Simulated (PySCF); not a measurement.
# One shape, several levels: triplet CHNO

We compute a comparison of 6 runs (UHF/STO-3G, U-r2SCAN/def2-TZVPP, U-revPBE/def2-TZVPP, UB3LYP/def2-TZVPP, UM06-2X/def2-TZVPP, UPBE0/def2-TZVPP) of triplet CHNO. 

The results are computed with PySCF 2.14.0.

3 further runs of the same task are left out: 3 set aside as unsound or not needed.

**1. The molecule**

CHNO has 4 atoms, charge 0, and is taken as a triplet. As SMILES of the parent species, `N=C=O`. The coordinates come from a PBE0-D4/def2-TZVP relaxation. That shape belongs to the parent species and isn't relaxed for this state.

Bond lengths: N1–C2 1.208 Å, C2–O3 1.161 Å, N1–H4 1.004 Å. Angles: N1–C2–O3 173.0°, C2–N1–H4 125.4°.

**2. A single-point energy at UHF/STO-3G (run 1)**

Contents of run.py:

```python
from pyscf import gto, scf

mol = gto.M(
    atom='''
N        0.505000      -0.390800      -0.422600
C       -0.462300       0.160800       0.046400
O       -1.461800       0.645200       0.383400
H        1.419000      -0.415200      -0.007200
''',
    verbose=3,
    max_memory=1860,
    basis='sto-3g',
    spin=2,
)

myscf = scf.UHF(mol)
myscf.conv_tol = 1e-10
myscf.kernel()
if not myscf.converged:
    myscf = myscf.newton().run(myscf.mo_coeff, myscf.mo_occ)

etot = myscf.e_tot
print('Final energy', etot)
```

Started as:

```bash
OMP_NUM_THREADS=1 python run.py
```

The program printed:

```text
WARN: HOMO 0.198390083402789 >= LUMO -0.274420581234944

converged SCF energy = -165.334247246365  <S^2> = 2.149901  2S+1 = 3.0983227
Final energy -165.33424724636538
```

Run time: 0.72 s. Hardware: 1 thread of Arm Neoverse V1, shared host; peak memory 0.099 GiB.

**3. The energy at U-r2SCAN/def2-TZVPP (run 2)**

Contents of run.py:

```python
from pyscf import gto, dft

mol = gto.M(
    atom='''
N      0.954312    -0.738505    -0.798598
C     -0.873620     0.303868     0.087683
O     -2.762402     1.219251     0.724521
H      2.681521    -0.784614    -0.013606
''',
    unit='bohr',
    verbose=3,
    spin=2,
    max_memory=1860,
    basis='def2-tzvpp',
)

ks = dft.UKS(mol)
ks.xc = 'r2scan'
ks.conv_tol = 1e-10
ks.grids.level = 5
ks.kernel()
if not ks.converged:
    ks = ks.newton().run(ks.mo_coeff, ks.mo_occ)

e_tot = ks.e_tot
print('E = %.10f Eh' % e_tot)
```

Started as:

```bash
OMP_NUM_THREADS=1 python run.py
```

The program printed:

```text
WARN: HOMO -0.0512583243558709 >= LUMO -0.34397401784533

WARN: HOMO -0.0285535992356358 >= LUMO -0.193607986700098

WARN: HOMO -0.0543763584576062 >= LUMO -0.248733911052405

WARN: HOMO -0.0566245879317719 >= LUMO -0.267429880282187

WARN: HOMO -0.0617712809601336 >= LUMO -0.255274947805436

WARN: HOMO -0.05985513183197 >= LUMO -0.251487671308514

WARN: HOMO -0.0626395420103947 >= LUMO -0.253211821918001

WARN: HOMO -0.0620415616161054 >= LUMO -0.252116298377164

WARN: HOMO -0.0619641247506912 >= LUMO -0.251986582080409

WARN: HOMO -0.0619642206174014 >= LUMO -0.251975077975501

WARN: HOMO -0.0619610183626733 >= LUMO -0.251986359996266

WARN: HOMO -0.0619564744683316 >= LUMO -0.251983207423141

WARN: HOMO -0.0619560870590412 >= LUMO -0.251982904560901

WARN: HOMO -0.0619557246642159 >= LUMO -0.251982243884356

WARN: HOMO -0.0619555967684811 >= LUMO -0.251982234282959

WARN: HOMO -0.0619555598789248 >= LUMO -0.251982100846639

WARN: HOMO -0.0619554557553919 >= LUMO -0.251981987967358

WARN: HOMO -0.0619555258909763 >= LUMO -0.251982065707828

WARN: HOMO -0.0619554608732216 >= LUMO -0.251981881080216

WARN: HOMO -0.0619555771845199 >= LUMO -0.251980747984916

WARN: HOMO -0.0619558436092724 >= LUMO -0.25198044221472

WARN: HOMO -0.0619560950075879 >= LUMO -0.251980106320893

WARN: HOMO -0.0619613441793128 >= LUMO -0.251969255628445

WARN: HOMO -0.0619621297965729 >= LUMO -0.251967177709005

WARN: HOMO -0.06196317418825 >= LUMO -0.251965153649021

WARN: HOMO -0.061961653152327 >= LUMO -0.251970533861957

WARN: HOMO -0.0619621088695439 >= LUMO -0.251969495585357

WARN: HOMO -0.0619620519513013 >= LUMO -0.251969571556288

converged SCF energy = -168.445953681597  <S^2> = 2.0217962  2S+1 = 3.0144958
E = -168.4459536816 Eh
```

Wall time 2 min (1 thread of Arm Neoverse V1, shared host); peak memory 0.61 GiB.

Runs 3 to 5 aren't shown in full; the table further down has their settings and results.

**4. A single-point energy at UPBE0/def2-TZVPP (run 6)**

Contents of input.py:

```python
from pyscf import gto, dft

mol = gto.Mole()
mol.atom = '''
N      0.505000    -0.390800    -0.422600
C     -0.462300     0.160800     0.046400
O     -1.461800     0.645200     0.383400
H      1.419000    -0.415200    -0.007200
'''
mol.max_memory = 1860
mol.verbose = 4
mol.charge = 0
mol.spin = 2
mol.basis = 'def2-tzvpp'
mol.build()

mf = dft.UKS(mol)
mf.xc = 'pbe0'
mf.grids.level = 5
mf.conv_tol = 1e-10
mf.kernel()
if not mf.converged:
    mf = mf.newton().run(mf.mo_coeff, mf.mo_occ)

etot = mf.e_tot
print('E(%s) = %.9f' % ('PBE0', etot))
```

Started as:

```bash
OMP_NUM_THREADS=1 python input.py
```

The program printed:

```text
PySCF version 2.14.0

[... 58 lines left out ...]
[... the frontier-level lines of each cycle are left out ...]
[... 17 lines left out ...]
[... 17 lines left out ...]
[... 17 lines left out ...]
[... 17 lines left out ...]
[... 1 line left out ...]
cycle= 14 E= -168.341660885396  delta_E= -3.05e-10  |g|= 4.3e-06  |ddm|= 0.000262


cycle= 15 E= -168.341660885442  delta_E= -4.58e-11  |g|= 1.58e-06  |ddm|= 0.000126


Extra cycle  E= -168.341660885448  delta_E= -5.43e-12  |g|= 1.91e-06  |ddm|= 5.67e-06
converged SCF energy = -168.341660885448  <S^2> = 2.0209725  2S+1 = 3.0139492
E(PBE0) = -168.341660885
```

It took 30 s on 1 thread of Arm Neoverse V1, shared host; peak memory 0.55 GiB.

**5. All runs side by side**

| run | level | integration grid | energy (Eh) | dipole moment (D) | HOMO energy (eV) | ⟨S²⟩ | wall time |
| --- | --- | --- | --- | --- | --- | --- | --- |
| 1 | UHF/STO-3G | – | -165.334247 | 1.56 | -3.72 | 2.150 | 0.72 s |
| 2 | U-r2SCAN/def2-TZVPP | 5 | -168.445954 | 1.09 | -1.69 | 2.022 | 2 min |
| 3 | U-revPBE/def2-TZVPP | 5 | -168.489497 | 0.89 | -1.39 | 2.008 | 25 s |
| 4 | UB3LYP/def2-TZVPP | 5 | -168.532697 | 1.42 | -2.46 | 2.017 | 49 s |
| 5 | UM06-2X/def2-TZVPP | 5 | -168.451215 | 1.88 | -3.78 | 2.021 | 80 s |
| 6 | UPBE0/def2-TZVPP | 5 | -168.341661 | 1.50 | -2.63 | 2.021 | 30 s |

**6. Results**

| quantity | value |
| --- | --- |
| run 6: total energy | -168.34166 Eh |
| run 6: dipole moment | 1.50 D |
| run 6: HOMO energy (highest over α and β) | -2.63 eV |
| run 6: ⟨S²⟩ | 2.021 |

The dipole moment (its size) runs from 0.89 D (U-revPBE/def2-TZVPP) to 1.88 D (UM06-2X/def2-TZVPP). Totals of different functionals can't be ranked against each other. In run 1 the basis is minimal, so the values are rough. Spin contamination of the reference: run 1 ⟨S²⟩ = 2.15. All runs together took 5.1 min, the longest 2 min.
